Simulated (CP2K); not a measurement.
# PO (Phosphorus monoxide), step by step

Aim: a series of 8 runs (UPBE/cc-pVDZ, PBE/cc-pVDZ) of OP. The setting varied is the cutoff. 

The results are computed with CP2K 2026.2.

6 further runs of the same task are left out: 6 that didn't finish.

## 1. Starting point

PO has 2 atoms, charge 0, and is taken as a doublet. As SMILES, `O=[P]`. The shape is that of a PBE0-D4/def2-TZVP optimisation.

Bond lengths: O1–P2 1.474 Å.

## 2. Energy and forces at UPBE/cc-pVDZ (run 1)

File molecule.xyz:

```xyz
2

O      0.000000     0.000000    -0.009450
P      0.000000     0.000000     1.464540
```

File calc.inp:

```
&GLOBAL
    PROJECT calc
    RUN_TYPE ENERGY_FORCE
    PRINT_LEVEL MEDIUM
&END GLOBAL
&FORCE_EVAL
    METHOD QS
    &DFT
        BASIS_SET_FILE_NAME ./cc_pvdz.basis
        POTENTIAL_FILE_NAME POTENTIAL
        CHARGE 0
        MULTIPLICITY 2
        LSD T
        &QS
            METHOD GAPW
            EPS_DEFAULT 1.0E-10
        &END QS
        # real-space grids
        &MGRID
            CUTOFF 200
            REL_CUTOFF 50
            NGRIDS 4
        &END MGRID
        # no periodic images
        &POISSON
            PERIODIC NONE
            POISSON_SOLVER WAVELET
        &END POISSON
        &SCF
            SCF_GUESS ATOMIC
            EPS_SCF 1.0E-06
            MAX_SCF 40
            &OT ON
                MINIMIZER CG
                PRECONDITIONER FULL_SINGLE_INVERSE
            &END OT
            &OUTER_SCF
                EPS_SCF 1.0E-06
                MAX_SCF 8
            &END OUTER_SCF
        &END SCF
        &XC
            &XC_FUNCTIONAL
                &GGA_X_PBE
                &END GGA_X_PBE
                &GGA_C_PBE
                &END GGA_C_PBE
            &END XC_FUNCTIONAL
        &END XC
        &PRINT
            &MOMENTS
                PERIODIC F
                REFERENCE COM
                MAX_MOMENT 1
            &END MOMENTS
            &MO_CUBES
                NLUMO 1
                NHOMO -1
                WRITE_CUBE F
            &END MO_CUBES
            &HIRSHFELD OFF
            &END HIRSHFELD
        &END PRINT
    &END DFT
    # atoms, cell and kinds
    &SUBSYS
        &CELL
            ABC [angstrom] 8.5 8.5 8.5
            PERIODIC NONE
        &END CELL
        &TOPOLOGY
            COORD_FILE_NAME molecule.xyz
            COORD_FILE_FORMAT XYZ
            &CENTER_COORDINATES
            &END CENTER_COORDINATES
        &END TOPOLOGY
        &KIND O
            BASIS_SET cc-pVDZ
            POTENTIAL ALL
        &END KIND
        &KIND P
            BASIS_SET cc-pVDZ
            POTENTIAL ALL
        &END KIND
    &END SUBSYS
    # extra output
    &PRINT
        &FORCES ON
        &END FORCES
    &END PRINT
&END FORCE_EVAL
```

Run with:

```bash
$ OMP_NUM_THREADS=2 cp2k.psmp -i calc.inp > calc.out 2>&1
```

The program printed:

```text
CP2K| version string:                                       CP2K version 2026.2
[...]
 GLOBAL| Method name                                                        CP2K
[...]
 GLOBAL| Run type                                                   ENERGY_FORCE
[...]
 DFT| Spin unrestricted (spin-polarized) Kohn-Sham calculation               UKS
 DFT| Multiplicity                                                             2
[...]
 DFT| Charge                                                                   0
[...]
 FUNCTIONAL| GGA_X_PBE:
[...]
 FUNCTIONAL| GGA_C_PBE:
[...]
 QS| Method:                                                                GAPW
[...]
 QS| Density cutoff [a.u.]:                                                100.0
[...]
 QS| Relative density cutoff [a.u.]:                                        25.0
[...]
                             - Atoms:                                          2
[...]
                             - Spherical basis functions:                     32
[...]
 Number of electrons:                                                         12
[...]
     1 OT CG       0.80E-01    0.5     0.96987761      -386.5094804484 -3.87E+02
[...]
     6 OT CG       0.31E-03    0.3     0.00000063      -416.3005084420  1.71E-13
  *** SCF run converged in     6 steps ***
[...]
  Overlap energy of the core charge distribution:               0.00000085409744
  Self energy of the core charge distribution:               -220.51786010954896
  Core Hamiltonian energy:                                   -200.18354746401923
  Hartree energy:                                              37.51825999207654
  Exchange-correlation energy:                                 -8.35339642280677
[...]
                     Mulliken Population Analysis
 #  Atom  Element  Kind  Atomic population (alpha,beta) Net charge  Spin moment
       1     O        1         4.250787     4.010799    -0.261586     0.239988
       2     P        2         7.749213     6.989201     0.261586     0.760012
 # Total charge and spin       12.000000    11.000000    -0.000000     1.000000
[...]
 HOMO - LUMO gap [eV] :    4.999934
 ENERGY| Total FORCE_EVAL ( QS ) energy [hartree]           -416.300508441959607
 FORCES| Atomic forces [hartree/bohr]
 FORCES|   Atom     x               y               z               |f|
 FORCES|      1  1.30538908E-07 -5.80519248E-08 -6.55121958E-02   6.55121958E-02
 FORCES|      2 -1.34325696E-07  6.04439131E-08  6.44890835E-02   6.44890835E-02
 FORCES| Sum    -3.78678788E-09  2.39198823E-09 -1.02311235E-03
 FORCES| Total atomic force                                       1.02311235E-03
[...]
```

Run time: 2.6 min. Hardware: 2 threads of Arm Neoverse V1, shared host; peak memory 0.35 GiB.

## 3. The singlet cation: energy and gradient at PBE/cc-pVDZ (run 2)

molecule.xyz is that of step 2.

File molecule.inp:

```
&GLOBAL
 PROJECT_NAME molecule
 RUN_TYPE ENERGY_FORCE
 PRINT_LEVEL MEDIUM
&END GLOBAL

&FORCE_EVAL
 METHOD QUICKSTEP
 &DFT
  BASIS_SET_FILE_NAME ./cc_pvdz.basis
  POTENTIAL_FILE_NAME POTENTIAL
  CHARGE 1
  # Quickstep
  &QS
   METHOD GAPW
   EPS_DEFAULT 1.0E-10
  &END QS
  # plane-wave cutoff in Ry
  &MGRID
   CUTOFF 200
   REL_CUTOFF 50
   NGRIDS 4
  &END MGRID
  &POISSON
   PERIODIC NONE
   POISSON_SOLVER WAVELET
  &END POISSON
  # SCF settings
  &SCF
   SCF_GUESS ATOMIC
   EPS_SCF 1.0E-06
   MAX_SCF 50
   &OT
    MINIMIZER DIIS
    PRECONDITIONER FULL_SINGLE_INVERSE
   &END OT
   &OUTER_SCF
    EPS_SCF 1.0E-06
    MAX_SCF 8
   &END OUTER_SCF
  &END SCF
  &XC
   &XC_FUNCTIONAL
    &GGA_X_PBE
    &END GGA_X_PBE
    &GGA_C_PBE
    &END GGA_C_PBE
   &END XC_FUNCTIONAL
  &END XC
  # extra output
  &PRINT
   &MOMENTS
    PERIODIC F
    REFERENCE COM
    MAX_MOMENT 1
   &END MOMENTS
   &MO_CUBES
    NLUMO 3
    NHOMO -1
    WRITE_CUBE F
   &END MO_CUBES
   &HIRSHFELD OFF
   &END HIRSHFELD
  &END PRINT
 &END DFT
 &SUBSYS
  # box in angstrom
  &CELL
   ABC 8.5 8.5 8.5
   PERIODIC NONE
  &END CELL
  &TOPOLOGY
   COORD_FILE_NAME molecule.xyz
   COORD_FILE_FORMAT XYZ
   &CENTER_COORDINATES
   &END CENTER_COORDINATES
  &END TOPOLOGY
  &KIND O
   BASIS_SET cc-pVDZ
   POTENTIAL ALL
  &END KIND
  &KIND P
   BASIS_SET cc-pVDZ
   POTENTIAL ALL
  &END KIND
 &END SUBSYS
 &PRINT
  &FORCES ON
  &END FORCES
 &END PRINT
&END FORCE_EVAL
```

Run with:

```bash
$ OMP_NUM_THREADS=2 cp2k.psmp -i molecule.inp -o molecule.out
```

The program printed:

```text
CP2K| version string:                                       CP2K version 2026.2
 CP2K| Input file name                                              molecule.inp

[... 252 lines left out ...]
  Total energy:                                              -415.99454210830811
[... 77 lines left out ...]
  Hartree energy:                                              37.82235219608128
[... 63 lines left out ...]
  Step     Update method      Time    Convergence         Total energy    Change
[... 67 lines left out ...]
  Total energy:                                              -310.93446393709428
[... 77 lines left out ...]
  Hartree energy:                                              39.43602080656905
[... 50 lines left out ...]
  outer SCF loop FAILED to converge after    9 iterations or  450 steps
[... 1 line left out ...]
 *******************************************************************************
 *   ___                                                                       *
 *  /   \                                                                      *
 * [ABORT]                                                                     *
 *  \___/     SCF run NOT converged. To continue the calculation regardless,   *
 *    |             please set the keyword IGNORE_CONVERGENCE_FAILURE.         *
 *  O/|                                                                        *
 * /| |                                                                        *
 * / \                                                            qs_scf.F:702 *
 *******************************************************************************

 ===== Routine Calling Stack =====

            4 scf_env_do_scf
            3 qs_energies
            2 qs_forces
            1 CP2K

Program received signal SIGABRT: Process abort signal.
```

Wall time 95 s (2 threads of Arm Neoverse V1, shared host); peak memory 0.3 GiB.

The run stopped without converging.

## 4. Energy and gradient at UPBE/cc-pVDZ (run 3)

molecule.xyz is that of step 3.

File run.inp:

```
&global
  project_name run
  run_type ENERGY_FORCE
  print_level MEDIUM
&end global

&force_eval
  method QUICKSTEP
  &dft
    basis_set_file_name ./cc_pvdz.basis
    potential_file_name POTENTIAL
    charge 0
    multiplicity 2
    lsd T
    &qs
      method GAPW
      eps_default 1.0E-10
    &end qs
    &mgrid
      cutoff 280
      rel_cutoff 50
      ngrids 4
    &end mgrid
    &poisson
      periodic NONE
      poisson_solver WAVELET
    &end poisson
    &scf
      scf_guess ATOMIC
      eps_scf 1.0E-06
      max_scf 40
      &ot ON
        minimizer CG
        preconditioner FULL_SINGLE_INVERSE
      &end ot
      &outer_scf
        eps_scf 1.0E-06
        max_scf 8
      &end outer_scf
    &end scf
    &xc
      &xc_functional
        &gga_x_pbe
        &end gga_x_pbe
        &gga_c_pbe
        &end gga_c_pbe
      &end xc_functional
    &end xc
    &print
      &moments
        periodic F
        reference COM
        max_moment 1
      &end moments
      &mo_cubes
        nlumo 1
        nhomo -1
        write_cube F
      &end mo_cubes
      &hirshfeld OFF
      &end hirshfeld
    &end print
  &end dft
  &subsys
    &cell
      abc [angstrom] 8.5 8.5 8.5
      periodic NONE
    &end cell
    &topology
      coord_file_name molecule.xyz
      coord_file_format XYZ
      &center_coordinates
      &end center_coordinates
    &end topology
    &kind O
      basis_set cc-pVDZ
      potential ALL
    &end kind
    &kind P
      basis_set cc-pVDZ
      potential ALL
    &end kind
  &end subsys
  &print
    &forces ON
    &end forces
  &end print
&end force_eval
```

Run with:

```bash
$ OMP_NUM_THREADS=2 cp2k.psmp run.inp > run.out
```

The program printed:

```text
CP2K| version string:                                       CP2K version 2026.2
 CP2K| Input file name                                                   run.inp

[... 264 lines left out ...]
  Total energy:                                              -416.29061328117950
[... 73 lines left out ...]
  Hartree energy:                                              37.51822573740512
[... 59 lines left out ...]
  Step     Update method      Time    Convergence         Total energy    Change
[... 65 lines left out ...]
  Total energy:                                              -416.29996074340249
[... 73 lines left out ...]
  Hartree energy:                                              37.51799488466759
[... 48 lines left out ...]
  outer SCF loop FAILED to converge after    9 iterations or  711 steps
[... 1 line left out ...]
 *******************************************************************************
 *   ___                                                                       *
 *  /   \                                                                      *
 * [ABORT]                                                                     *
 *  \___/     SCF run NOT converged. To continue the calculation regardless,   *
 *    |             please set the keyword IGNORE_CONVERGENCE_FAILURE.         *
 *  O/|                                                                        *
 * /| |                                                                        *
 * / \                                                            qs_scf.F:702 *
 *******************************************************************************

 ===== Routine Calling Stack =====

            4 scf_env_do_scf
            3 qs_energies
            2 qs_forces
            1 CP2K

Program received signal SIGABRT: Process abort signal.
```

Wall time 5.8 min (2 threads of Arm Neoverse V1, shared host); peak memory 0.49 GiB.

The run stopped without converging.

Runs 4 to 7 aren't shown in full; the table further down has their settings and results.

## 5. The singlet cation: energy and forces at PBE/cc-pVDZ (run 8)

molecule.xyz is that of step 4.

File mol.inp:

```
&GLOBAL
 PROJECT_NAME mol
 RUN_TYPE ENERGY_FORCE
 PRINT_LEVEL MEDIUM
&END

&FORCE_EVAL
 METHOD QUICKSTEP
 &DFT
  BASIS_SET_FILE_NAME ./cc_pvdz.basis
  POTENTIAL_FILE_NAME POTENTIAL
  CHARGE 1
  # Quickstep
  &QS
   METHOD GAPW
   EPS_DEFAULT 1.0E-10
  &END
  &MGRID
   CUTOFF 550
   REL_CUTOFF 50
   NGRIDS 4
  &END
  &POISSON
   PERIODIC NONE
   POISSON_SOLVER WAVELET
  &END
  # SCF settings
  &SCF
   SCF_GUESS ATOMIC
   EPS_SCF 1.0E-06
   MAX_SCF 50
   &OT
    MINIMIZER DIIS
    PRECONDITIONER FULL_SINGLE_INVERSE
   &END
   &OUTER_SCF
    EPS_SCF 1.0E-06
    MAX_SCF 8
   &END
  &END
  &XC
   &XC_FUNCTIONAL
    &GGA_X_PBE
    &END
    &GGA_C_PBE
    &END
   &END
  &END
  # extra output
  &PRINT
   &MOMENTS
    PERIODIC F
    REFERENCE COM
    MAX_MOMENT 1
   &END
   &MO_CUBES
    NLUMO 3
    NHOMO -1
    WRITE_CUBE F
   &END
   &HIRSHFELD OFF
   &END
  &END
 &END
 # structure
 &SUBSYS
  # vacuum box
  &CELL
   ABC 8.5 8.5 8.5
   PERIODIC NONE
  &END
  &TOPOLOGY
   COORD_FILE_NAME molecule.xyz
   COORD_FILE_FORMAT XYZ
   &CENTER_COORDINATES
   &END
  &END
  &KIND O
   BASIS_SET cc-pVDZ
   POTENTIAL ALL
  &END
  &KIND P
   BASIS_SET cc-pVDZ
   POTENTIAL ALL
  &END
 &END
 # extra output
 &PRINT
  &FORCES ON
  &END
 &END
&END
```

Run with:

```bash
$ OMP_NUM_THREADS=2 cp2k.psmp -i mol.inp > mol.out 2>&1
```

The program printed:

```text
CP2K| version string:                                       CP2K version 2026.2
 CP2K| Input file name                                                   mol.inp

[... 252 lines left out ...]
  Total energy:                                              -415.99597229896403
[... 77 lines left out ...]
  Hartree energy:                                              38.03637942610348
[... 63 lines left out ...]
  Step     Update method      Time    Convergence         Total energy    Change
[... 67 lines left out ...]
  Total energy:                                              -415.36513740631074
[... 77 lines left out ...]
  Hartree energy:                                              38.88241576649335
[... 50 lines left out ...]
  outer SCF loop FAILED to converge after    9 iterations or  450 steps
[... 1 line left out ...]
 *******************************************************************************
 *   ___                                                                       *
 *  /   \                                                                      *
 * [ABORT]                                                                     *
 *  \___/     SCF run NOT converged. To continue the calculation regardless,   *
 *    |             please set the keyword IGNORE_CONVERGENCE_FAILURE.         *
 *  O/|                                                                        *
 * /| |                                                                        *
 * / \                                                            qs_scf.F:702 *
 *******************************************************************************

 ===== Routine Calling Stack =====

            4 scf_env_do_scf
            3 qs_energies
            2 qs_forces
            1 CP2K

Program received signal SIGABRT: Process abort signal.
```

Wall time 6.4 min (2 threads of Arm Neoverse V1, shared host); peak memory 0.8 GiB.

No converged result was reached.

## 6. Overview of the runs

| run | level | cutoff | iteration cap | partner | energy (Eh) | wall time |
| --- | --- | --- | --- | --- | --- | --- |
| 1 | UPBE/cc-pVDZ | 200 | 40 | base | -416.300508 | 2.6 min |
| 2 | PBE/cc-pVDZ | 200 | 50 | cation | not converged | 95 s |
| 3 | UPBE/cc-pVDZ | 280 | 40 | base | not converged | 5.8 min |
| 4 | PBE/cc-pVDZ | 280 | 50 | cation | not converged | 2.8 min |
| 5 | UPBE/cc-pVDZ | 400 | 40 | base | -416.300065 | 6.7 min |
| 6 | PBE/cc-pVDZ | 400 | 50 | cation | not converged | 4.7 min |
| 7 | UPBE/cc-pVDZ | 550 | 40 | base | -416.300063 | 10 min |
| 8 | PBE/cc-pVDZ | 550 | 50 | cation | not converged | 6.4 min |

## 7. Summary of results

```
                                               quantity          value
                      run 7, UPBE/cc-pVDZ: total energy  -416.30006 Eh
                     run 7, UPBE/cc-pVDZ: dipole moment         1.67 D
run 7, UPBE/cc-pVDZ: HOMO energy (highest over α and β)       -4.07 eV
 run 7, UPBE/cc-pVDZ: LUMO energy (lowest over α and β)       -3.96 eV
                              run 7, UPBE/cc-pVDZ: ⟨S²⟩          0.752
          run 7, UPBE/cc-pVDZ: largest force on an atom     3.385 eV/Å
```

What this shows: Over the runs the total energy spans 0.012 eV. All runs together took 41 min, the longest 10 min. 5 of the 8 runs did not end normally.
